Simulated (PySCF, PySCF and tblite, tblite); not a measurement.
# 2-butanone (C4H8O): conformers and averaged spectra

Aim: find the conformers of 2-butanone (C4H8O) (`CCC(C)=O`), weigh them, and average their properties.

Computed with tblite 0.8.0 (tight binding) and PySCF 2.14.0 (DFT, with response routines of our own); each step states its level. Atoms count from 0 throughout.

### Step 1. The molecule as given

13 atoms, charge 0, multiplicity 1; geometry from: MMFF94s geometry.

Bonds of the start (Å): C0–C1 1.53, C0–H5 1.09, C0–H6 1.09, C0–H7 1.09, C1–C2 1.52, C1–H8 1.10, C1–H9 1.10, C2–C3 1.51, C2–O4 1.20, C3–H10 1.11, C3–H11 1.10, C3–H12 1.11.

### Step 2. GFN2-xTB relaxation, conformer 1

The job: settings as JSON, then the geometry in Å.

```
{"job": {"xc": "GFN2-xTB", "basis": "xTB", "kind": "relax"}, "charge": 0, "multiplicity": 1}
C      1.890400     0.026300    -0.254100
C      0.507900     0.441900     0.240500
C     -0.588900    -0.441500    -0.321100
C     -1.962500    -0.163900     0.246200
O     -0.387300    -1.296700    -1.143200
H      1.926300     0.062500    -1.345600
H      2.112500    -0.997500     0.056800
H      2.652300     0.691600     0.148400
H      0.458000     0.407200     1.336700
H      0.291300     1.475900    -0.061700
H     -2.169600     0.926700     0.254900
H     -2.720000    -0.695200    -0.350000
H     -1.997100    -0.531900     1.295000
```

Command:

```sh
$ OMP_NUM_THREADS=1 python ens_run.py task.json out
```

This one command runs the whole study; its stages follow in the order run.

The program printed:

```text
step      E/eV     max force
  0    -454.33595    0.732
  1    -454.35286    0.339
  2    -454.35867    0.225
  3    -454.35936    0.166
  4    -454.35977    0.042
  5    -454.35984    0.033
  6    -454.35992    0.021
  7    -454.35995    0.020
  8    -454.35997    0.010
  9    -454.35998    0.008
 10    -454.35999    0.008
 11    -454.36000    0.007
 12    -454.36000    0.007
 13    -454.36001    0.007
 14    -454.36002    0.009
 15    -454.36002    0.009
 16    -454.36003    0.008
 17    -454.36004    0.008
 18    -454.36005    0.009
 19    -454.36005    0.007
 20    -454.36006    0.005
 21    -454.36006    0.005
 22    -454.36006    0.006
 23    -454.36006    0.005
 24    -454.36007    0.005
 25    -454.36007    0.004
 26    -454.36007    0.004
 27    -454.36008    0.004
 28    -454.36008    0.005
 29    -454.36008    0.009
 30    -454.36009    0.009
 31    -454.36010    0.005
 32    -454.36010    0.005
 33    -454.36010    0.005
 34    -454.36010    0.007
 35    -454.36011    0.008
 36    -454.36012    0.008
 37    -454.36013    0.010
 38    -454.36014    0.013
 39    -454.36017    0.015
 40    -454.36020    0.019
 41    -454.36023    0.015
 42    -454.36027    0.016
 43    -454.36031    0.022
 44    -454.36034    0.020
 45    -454.36036    0.012
 46    -454.36037    0.007
 47    -454.36038    0.007
 48    -454.36038    0.008
 49    -454.36039    0.007
 50    -454.36039    0.004
 51    -454.36039    0.004
```

The energy fell by 0.024 eV, and the atoms moved 0.05 Å (root mean square).

**GFN2-xTB relaxation, conformer 2**

The job: settings as JSON, then the geometry in Å.

```
{"job": {"xc": "GFN2-xTB", "basis": "xTB", "kind": "relax"}, "charge": 0, "multiplicity": 1}
C     -1.501100    -0.480300    -0.341300
C     -0.707400     0.635200     0.295600
C      0.713700     0.675300    -0.245600
C      1.679700    -0.346500     0.241600
O      1.030000     1.510800    -1.086400
H     -2.545100    -0.463400     0.025100
H     -1.083000    -1.457600    -0.121100
H     -1.525500    -0.359000    -1.425100
H     -1.173400     1.596900     0.121400
H     -0.657400     0.497900     1.395600
H      1.383800    -1.346300    -0.105800
H      2.677600    -0.127500    -0.124500
H      1.703700    -0.335000     1.352600
```

The program printed:

```text
step      E/eV     max force
  0    -454.27699    1.969
  1    -454.30555    2.116
  2    -454.33132    0.324
  3    -454.33380    0.134
  4    -454.33541    0.129
  5    -454.33708    0.158
  6    -454.33762    0.083
  7    -454.33801    0.060
  8    -454.33830    0.058
  9    -454.33856    0.057
 10    -454.33880    0.045
 11    -454.33906    0.043
 12    -454.33933    0.061
 13    -454.33955    0.059
 14    -454.33970    0.033
 15    -454.33970    0.033
 16    -454.33976    0.034
 17    -454.33988    0.048
 18    -454.33992    0.021
 19    -454.33996    0.031
 20    -454.34001    0.026
 21    -454.34004    0.017
 22    -454.34008    0.018
 23    -454.34012    0.025
 24    -454.34016    0.023
 25    -454.34019    0.016
 26    -454.34023    0.016
 27    -454.34027    0.019
 28    -454.34032    0.020
 29    -454.34036    0.017
 30    -454.34039    0.015
 31    -454.34041    0.013
 32    -454.34043    0.015
 33    -454.34046    0.016
 34    -454.34048    0.015
 35    -454.34051    0.015
 36    -454.34052    0.015
 37    -454.34054    0.012
 38    -454.34056    0.016
 39    -454.34059    0.018
 40    -454.34062    0.015
 41    -454.34064    0.017
 42    -454.34068    0.018
 43    -454.34073    0.027
 44    -454.34081    0.037
 45    -454.34090    0.032
 46    -454.34098    0.020
 47    -454.34105    0.021
 48    -454.34112    0.023
 49    -454.34119    0.025
 50    -454.34125    0.018
 51    -454.34129    0.017
 52    -454.34132    0.013
 53    -454.34134    0.012
 54    -454.34135    0.012
 55    -454.34137    0.014
 56    -454.34139    0.018
 57    -454.34141    0.018
 58    -454.34144    0.016
 59    -454.34147    0.013
 60    -454.34149    0.012
 61    -454.34150    0.009
 62    -454.34151    0.011
 63    -454.34152    0.010
 64    -454.34153    0.010
 65    -454.34154    0.013
 66    -454.34156    0.013
 67    -454.34159    0.014
 68    -454.34162    0.016
 69    -454.34166    0.017
 70    -454.34174    0.032
 71    -454.34186    0.041
 72    -454.34204    0.046
 73    -454.34224    0.043
 74    -454.34189    0.151
 75    -454.34263    0.055
 76    -454.34279    0.046
 77    -454.34313    0.068
 78    -454.34328    0.017
 79    -454.34332    0.014
 80    -454.34338    0.020
 81    -454.34341    0.015
 82    -454.34349    0.015
 83    -454.34357    0.035
 84    -454.34366    0.026
 85    -454.34374    0.031
 86    -454.34385    0.037
 87    -454.34399    0.053
 88    -454.34420    0.060
 89    -454.34454    0.042
 90    -454.34492    0.038
 91    -454.34518    0.039
 92    -454.34544    0.048
 93    -454.34549    0.118
 94    -454.34588    0.037
 95    -454.34600    0.027
 96    -454.34614    0.024
 97    -454.34626    0.022
 98    -454.34637    0.024
 99    -454.34645    0.028
100    -454.34651    0.026
101    -454.34655    0.019
102    -454.34659    0.014
103    -454.34663    0.019
104    -454.34669    0.024
105    -454.34675    0.027
106    -454.34684    0.028
107    -454.34693    0.025
108    -454.34700    0.020
109    -454.34704    0.012
110    -454.34707    0.010
111    -454.34709    0.008
112    -454.34710    0.007
113    -454.34711    0.007
114    -454.34711    0.005
115    -454.34712    0.005
116    -454.34712    0.004
```

The energy fell by 0.070 eV, and the atoms moved 0.24 Å (root mean square).

### Step 3. DFT optimisation, conformer 1: PBE0-D3(BJ)/def2-SVP

The job: settings as JSON, then the geometry in Å.

```
{"job": {"kind": "geom", "xc": "PBE0", "basis": "def2-SVP", "d3": "d3bj", "grid": 1, "maxiter": 40}, "charge": 0, "multiplicity": 1}
C      1.889734     0.016897    -0.236034
C      0.504656     0.455029     0.220523
C     -0.594826    -0.420516    -0.346564
C     -1.956005    -0.175901     0.261146
O     -0.405431    -1.241655    -1.205550
H      1.937602     0.005725    -1.321684
H      2.102726    -0.987978     0.119788
H      2.650970     0.693263     0.144565
H      0.433938     0.447992     1.310314
H      0.307011     1.478511    -0.110681
H     -2.165973     0.888926     0.318476
H     -2.722958    -0.676027    -0.324086
H     -1.968134    -0.578788     1.272473
```

The program printed:

```text
step   0  E = -232.03141023  max force = 0.012687
step   1  E = -232.03271794  max force = 0.002882
step   2  E = -232.03273345  max force = 0.000944
step   3  E = -232.03274600  max force = 0.000490
step   4  E = -232.03274904  max force = 0.000165
optimisation converged
```

It took 20 s on 1 thread of Arm Neoverse V1, shared host; peak memory 0.45 GiB.

Relaxing gained 0.036 eV and moved the atoms by 0.03 Å on average (rms).

### Step 4. DFT optimisation, conformer 2: PBE0-D3(BJ)/def2-SVP

The job: settings as JSON, then the geometry in Å.

```
{"job": {"kind": "geom", "xc": "PBE0", "basis": "def2-SVP", "d3": "d3bj", "grid": 1, "maxiter": 40}, "charge": 0, "multiplicity": 1}
C     -1.521068    -0.449597    -0.434123
C     -0.688839     0.573155     0.343612
C      0.697011     0.658050    -0.263638
C      1.697388    -0.312522     0.309565
O      0.968051     1.432182    -1.145201
H     -2.532743    -0.486822    -0.037690
H     -1.084807    -1.443307    -0.359939
H     -1.569712    -0.170963    -1.483975
H     -1.166011     1.551202     0.267554
H     -0.626412     0.280801     1.392231
H      1.263142    -1.305921     0.386967
H      2.592990    -0.342900    -0.304983
H      1.966623     0.017130     1.311890
```

The program printed:

```text
step   0  E = -232.02847396  max force = 0.011192
step   1  E = -232.02964261  max force = 0.002428
step   2  E = -232.02966060  max force = 0.000432
step   3  E = -232.02966216  max force = 0.000419
optimisation converged
```

It took 16 s on 1 thread of Arm Neoverse V1, shared host; peak memory 0.46 GiB.

Gain 0.032 eV; displacement 0.04 Å root mean square.

### Step 5. Shieldings, conformer 1: PBE0/pcSseg-1 in chloroform

The job: settings as JSON, then the geometry in Å.

```
{"job": {"xc": "PBE0", "basis": "pcSseg-1", "solvent": "chloroform", "kind": "nmr", "pop": true}, "charge": 0, "multiplicity": 1}
C      1.887614     0.019551    -0.195045
C      0.516830     0.452993     0.282096
C     -0.612018    -0.399618    -0.261512
C     -1.985114    -0.141870     0.311515
O     -0.422569    -1.243662    -1.104137
H      1.932073     0.012529    -1.293173
H      2.117020    -1.002162     0.141226
H      2.671343     0.691601     0.183281
H      0.445861     0.460020     1.384352
H      0.300217     1.495307    -0.017584
H     -2.204697     0.935317     0.364828
H     -2.743078    -0.656159    -0.292322
H     -2.026395    -0.529504     1.342796
```

The program printed:

```text
coarse grid: 10392 points
cycle   1  E = -232.0142362824  dE =  4.518e-01  |g| = 7.702e-01  |ddm| = 2.994e+00
cycle   2  E = -231.7459658742  dE =  2.683e-01  |g| = 1.423e+00  |ddm| = 1.968e+00
cycle   3  E = -232.1280202742  dE = -3.821e-01  |g| = 1.466e-01  |ddm| = 1.476e+00
cycle   4  E = -232.1329229288  dE = -4.903e-03  |g| = 3.998e-02  |ddm| = 1.307e-01
cycle   5  E = -232.1332864913  dE = -3.636e-04  |g| = 6.628e-03  |ddm| = 3.259e-02
cycle   6  E = -232.1332951823  dE = -8.691e-06  |g| = 2.490e-03  |ddm| = 5.916e-03
final grid: 99016 points
cycle   7  E = -232.1741089362  dE = -4.200e-06  |g| = 1.374e-02  |ddm| = 2.184e-02
cycle   8  E = -232.1740308474  dE =  7.809e-05  |g| = 2.475e-02  |ddm| = 2.844e-02
cycle   9  E = -232.1741453535  dE = -1.145e-04  |g| = 2.162e-03  |ddm| = 1.879e-02
cycle  10  E = -232.1741463750  dE = -1.022e-06  |g| = 9.386e-05  |ddm| = 1.421e-03
cycle  11  E = -232.1741463764  dE = -1.365e-09  |g| = 5.635e-05  |ddm| = 1.542e-04
cycle  12  E = -232.1741463771  dE = -7.638e-10  |g| = 9.771e-06  |ddm| = 5.048e-05
converged SCF energy = -232.1741463771

GIAO shielding tensors (ppm)
atom      isotropic    diamagn.    paramagn.     s11        s22        s33       span
  0 C      176.162     245.909     -69.747    172.057    173.875    182.553     10.497
  1 C      146.402     253.816    -107.414    122.290    138.348    178.568     56.279
  2 C      -31.626     249.831    -281.457   -112.447    -83.870    101.439    213.886
  3 C      153.156     251.583     -98.426    132.518    135.104    191.847     59.330
  4 O     -301.961     403.199    -705.160   -868.029   -396.035    358.183   1226.212
  5 H       30.087      29.682       0.404     26.092     28.024     36.143     10.050
  6 H       30.446      29.562       0.884     26.627     27.997     36.713     10.086
  7 H       30.431      28.196       2.235     25.909     28.201     37.185     11.276
  8 H       28.737      31.966      -3.229     24.567     29.019     32.624      8.057
  9 H       28.967      31.559      -2.592     24.803     29.123     32.975      8.172
 10 H       28.820      29.493      -0.673     25.572     28.989     31.900      6.329
 11 H       29.403      28.663       0.740     26.019     27.732     34.458      8.439
 12 H       28.977      28.967       0.010     26.091     28.027     32.813      6.722
```

Run time: 11 s. Hardware: 1 thread of Arm Neoverse V1, shared host; peak memory 0.66 GiB.

Key values: HOMO -7.28 eV, LUMO -0.25 eV; dipole 3.55 D.

### Step 6. Single-point energy, conformer 1: PBE0/def2-TZVP in chloroform

The job, as its differences from that of step 5:

```diff
@@ -1,2 +1,2 @@
-{"job": {"xc": "PBE0", "basis": "pcSseg-1", "solvent": "chloroform", "kind": "nmr", "pop": true}, "charge": 0, "multiplicity": 1}
+{"job": {"xc": "PBE0", "basis": "def2-TZVP", "solvent": "chloroform", "kind": "sp"}, "charge": 0, "multiplicity": 1}
 C      1.887614     0.019551    -0.195045
```

The program printed:

```text
coarse grid: 10392 points
cycle   1  E = -232.1731289540  dE =  4.442e-01  |g| = 7.889e-01  |ddm| = 2.497e+00
cycle   2  E = -231.8816717541  dE =  2.915e-01  |g| = 1.478e+00  |ddm| = 3.899e+00
cycle   3  E = -232.2909992910  dE = -4.093e-01  |g| = 1.567e-01  |ddm| = 3.268e+00
cycle   4  E = -232.2964121620  dE = -5.413e-03  |g| = 4.519e-02  |ddm| = 1.270e-01
cycle   5  E = -232.2968707747  dE = -4.586e-04  |g| = 6.710e-03  |ddm| = 3.370e-02
cycle   6  E = -232.2968793284  dE = -8.554e-06  |g| = 2.669e-03  |ddm| = 5.371e-03
final grid: 99016 points
cycle   7  E = -232.2874101235  dE = -3.589e-05  |g| = 1.304e-02  |ddm| = 5.780e-02
cycle   8  E = -232.2873428929  dE =  6.723e-05  |g| = 2.314e-02  |ddm| = 2.847e-02
cycle   9  E = -232.2874423882  dE = -9.950e-05  |g| = 2.370e-03  |ddm| = 2.044e-02
cycle  10  E = -232.2874435460  dE = -1.158e-06  |g| = 1.628e-04  |ddm| = 1.941e-03
cycle  11  E = -232.2874435514  dE = -5.422e-09  |g| = 6.873e-05  |ddm| = 2.341e-04
cycle  12  E = -232.2874435525  dE = -1.099e-09  |g| = 1.488e-05  |ddm| = 6.586e-05
cycle  13  E = -232.2874435526  dE = -5.252e-11  |g| = 2.203e-06  |ddm| = 1.523e-05
converged SCF energy = -232.2874435526
```

It took 10 s on 1 thread of Arm Neoverse V1, shared host; peak memory 0.76 GiB.

This run: HOMO -7.26 eV, LUMO -0.27 eV; dipole 3.59 D.

### Step 7. Shieldings, conformer 2: PBE0/pcSseg-1 in chloroform

The job: settings as JSON, then the geometry in Å.

```
{"job": {"xc": "PBE0", "basis": "pcSseg-1", "solvent": "chloroform", "kind": "nmr", "pop": false}, "charge": 0, "multiplicity": 1}
C     -1.587005    -0.462448    -0.574753
C     -0.742983     0.546857     0.202461
C      0.669502     0.610649    -0.347666
C      1.669342    -0.365077     0.223744
O      0.969689     1.395175    -1.214983
H     -2.614566    -0.497070    -0.184682
H     -1.172565    -1.480526    -0.507911
H     -1.636264    -0.188029    -1.638818
H     -1.177267     1.552729     0.106097
H     -0.722783     0.278201     1.271100
H      1.244299    -1.377217     0.303544
H      2.576024    -0.379046    -0.393769
H      1.934661    -0.049364     1.246152
```

The program printed:

```text
coarse grid: 10392 points
cycle   1  E = -232.0141337483  dE =  4.394e-01  |g| = 7.654e-01  |ddm| = 2.970e+00
cycle   2  E = -231.7536507044  dE =  2.605e-01  |g| = 1.410e+00  |ddm| = 1.825e+00
cycle   3  E = -232.1252710504  dE = -3.716e-01  |g| = 1.480e-01  |ddm| = 1.352e+00
cycle   4  E = -232.1302847588  dE = -5.014e-03  |g| = 4.127e-02  |ddm| = 1.316e-01
cycle   5  E = -232.1306705960  dE = -3.858e-04  |g| = 7.374e-03  |ddm| = 3.305e-02
cycle   6  E = -232.1306817935  dE = -1.120e-05  |g| = 2.629e-03  |ddm| = 6.554e-03
cycle   7  E = -232.1306832291  dE = -1.436e-06  |g| = 5.610e-04  |ddm| = 2.616e-03
final grid: 99016 points
cycle   8  E = -232.1714058225  dE = -9.534e-06  |g| = 1.202e-02  |ddm| = 1.868e-02
cycle   9  E = -232.1713411233  dE =  6.470e-05  |g| = 2.215e-02  |ddm| = 2.264e-02
cycle  10  E = -232.1714343679  dE = -9.324e-05  |g| = 1.752e-03  |ddm| = 1.544e-02
cycle  11  E = -232.1714350234  dE = -6.555e-07  |g| = 1.083e-04  |ddm| = 1.216e-03
cycle  12  E = -232.1714350255  dE = -2.108e-09  |g| = 5.748e-05  |ddm| = 1.540e-04
cycle  13  E = -232.1714350263  dE = -7.784e-10  |g| = 1.071e-05  |ddm| = 5.241e-05
converged SCF energy = -232.1714350263

GIAO shielding tensors (ppm)
atom      isotropic    diamagn.    paramagn.     s11        s22        s33       span
  0 C      171.256     246.937     -75.681    163.004    165.856    184.908     21.904
  1 C      144.742     251.399    -106.657    127.642    131.824    174.761     47.119
  2 C      -34.550     249.525    -284.076   -114.111    -90.583    101.044    215.154
  3 C      154.222     252.341     -98.119    130.983    142.131    189.551     58.568
  4 O     -314.903     401.420    -716.323   -866.872   -396.807    318.971   1185.844
  5 H       29.955      28.276       1.678     26.226     26.990     36.648     10.422
  6 H       30.049      29.975       0.074     25.872     29.120     35.154      9.282
  7 H       30.204      29.346       0.858     26.049     28.432     36.132     10.083
  8 H       29.409      30.911      -1.502     26.463     27.808     33.956      7.493
  9 H       28.818      31.739      -2.921     26.138     28.182     32.135      5.997
 10 H       28.555      30.511      -1.956     25.262     29.471     30.933      5.671
 11 H       29.574      29.053       0.520     26.423     27.658     34.641      8.218
 12 H       29.021      28.983       0.038     26.017     27.938     33.108      7.091
```

Wall time 9.4 s (1 thread of Arm Neoverse V1, shared host); peak memory 0.66 GiB.

Key values: HOMO -7.21 eV, LUMO -0.35 eV; dipole 3.60 D.

### Step 8. Single-point energy, conformer 2: PBE0/def2-TZVP in chloroform

The job, as its differences from that of step 7:

```diff
@@ -1,2 +1,2 @@
-{"job": {"xc": "PBE0", "basis": "pcSseg-1", "solvent": "chloroform", "kind": "nmr", "pop": false}, "charge": 0, "multiplicity": 1}
+{"job": {"xc": "PBE0", "basis": "def2-TZVP", "solvent": "chloroform", "kind": "sp"}, "charge": 0, "multiplicity": 1}
 C     -1.587005    -0.462448    -0.574753
```

The program printed:

```text
coarse grid: 10392 points
cycle   1  E = -232.1739282690  dE =  4.305e-01  |g| = 7.828e-01  |ddm| = 2.493e+00
cycle   2  E = -231.8913124618  dE =  2.826e-01  |g| = 1.463e+00  |ddm| = 3.688e+00
cycle   3  E = -232.2886768649  dE = -3.974e-01  |g| = 1.581e-01  |ddm| = 3.064e+00
cycle   4  E = -232.2942140513  dE = -5.537e-03  |g| = 4.630e-02  |ddm| = 1.335e-01
cycle   5  E = -232.2946971458  dE = -4.831e-04  |g| = 7.379e-03  |ddm| = 3.425e-02
cycle   6  E = -232.2947079442  dE = -1.080e-05  |g| = 2.797e-03  |ddm| = 5.770e-03
cycle   7  E = -232.2947096247  dE = -1.681e-06  |g| = 5.853e-04  |ddm| = 4.468e-03
final grid: 99016 points
cycle   8  E = -232.2853489931  dE = -4.287e-05  |g| = 1.124e-02  |ddm| = 5.210e-02
cycle   9  E = -232.2852951924  dE =  5.380e-05  |g| = 2.034e-02  |ddm| = 2.071e-02
cycle  10  E = -232.2853732769  dE = -7.808e-05  |g| = 1.949e-03  |ddm| = 1.592e-02
cycle  11  E = -232.2853740243  dE = -7.474e-07  |g| = 1.980e-04  |ddm| = 2.075e-03
cycle  12  E = -232.2853740332  dE = -8.920e-09  |g| = 6.619e-05  |ddm| = 1.987e-04
cycle  13  E = -232.2853740342  dE = -9.830e-10  |g| = 1.727e-05  |ddm| = 7.607e-05
converged SCF energy = -232.2853740342
```

Run time: 9.1 s. Hardware: 1 thread of Arm Neoverse V1, shared host; peak memory 0.76 GiB.

In short: HOMO -7.21 eV, LUMO -0.38 eV; dipole 3.66 D.

### Step 9. Excited states, conformer 1: CAM-B3LYP/def2-SVPD in chloroform

The job: settings as JSON, then the geometry in Å.

```
{"job": {"xc": "CAM-B3LYP", "basis": "def2-SVPD", "nstates": 6, "ntriplets": 0, "solvent": "chloroform", "kind": "uv"}, "charge": 0, "multiplicity": 1}
C      1.887614     0.019551    -0.195045
C      0.516830     0.452993     0.282096
C     -0.612018    -0.399618    -0.261512
C     -1.985114    -0.141870     0.311515
O     -0.422569    -1.243662    -1.104137
H      1.932073     0.012529    -1.293173
H      2.117020    -1.002162     0.141226
H      2.671343     0.691601     0.183281
H      0.445861     0.460020     1.384352
H      0.300217     1.495307    -0.017584
H     -2.204697     0.935317     0.364828
H     -2.743078    -0.656159    -0.292322
H     -2.026395    -0.529504     1.342796
```

The program printed:

```text
coarse grid: 10392 points
cycle   1  E = -232.0241068841  dE =  5.262e-01  |g| = 7.702e-01  |ddm| = 4.686e+00
cycle   2  E = -231.8562833642  dE =  1.678e-01  |g| = 1.256e+00  |ddm| = 1.771e+00
cycle   3  E = -232.1462262848  dE = -2.899e-01  |g| = 6.969e-02  |ddm| = 1.152e+00
cycle   4  E = -232.1472604658  dE = -1.034e-03  |g| = 3.410e-02  |ddm| = 1.442e-01
cycle   5  E = -232.1475449882  dE = -2.845e-04  |g| = 4.798e-03  |ddm| = 5.402e-02
cycle   6  E = -232.1475516936  dE = -6.705e-06  |g| = 1.715e-03  |ddm| = 1.222e-02
final grid: 99016 points
cycle   7  E = -232.1990056081  dE = -2.447e-05  |g| = 4.267e-03  |ddm| = 6.236e-02
cycle   8  E = -232.1990032828  dE =  2.325e-06  |g| = 5.743e-03  |ddm| = 1.161e-02
cycle   9  E = -232.1990095730  dE = -6.290e-06  |g| = 6.828e-04  |ddm| = 5.443e-03
cycle  10  E = -232.1990096696  dE = -9.665e-08  |g| = 1.463e-04  |ddm| = 9.223e-04
cycle  11  E = -232.1990096750  dE = -5.346e-09  |g| = 2.234e-05  |ddm| = 3.103e-04
cycle  12  E = -232.1990096751  dE = -1.494e-10  |g| = 9.347e-06  |ddm| = 5.000e-05
converged SCF energy = -232.1990096751

Static polarisability (au): isotropic 64.017, principal 53.690 68.001 70.360

Singlet excitations
state   eV       nm        f      main configurations
  1   4.6489    266.7   0.00004   H->L 0.97
  2   7.1315    173.9   0.03057   H->L+1 0.91
  3   8.1542    152.0   0.02061   H->L+2 0.80
  4   8.3751    148.0   0.06410   H->L+3 0.66, H-1->L 0.14
  5   8.4623    146.5   0.00980   H-2->L 0.46, H-4->L 0.33
  6   8.5563    144.9   0.04686   H-1->L 0.66, H->L+2 0.09, H->L+3 0.08
```

Wall time 20 s (1 thread of Arm Neoverse V1, shared host); peak memory 0.86 GiB.

Key values: HOMO -8.83 eV, LUMO 0.80 eV; dipole 3.82 D; S1 4.65 eV.

(Part 1 of 2 ends here.)
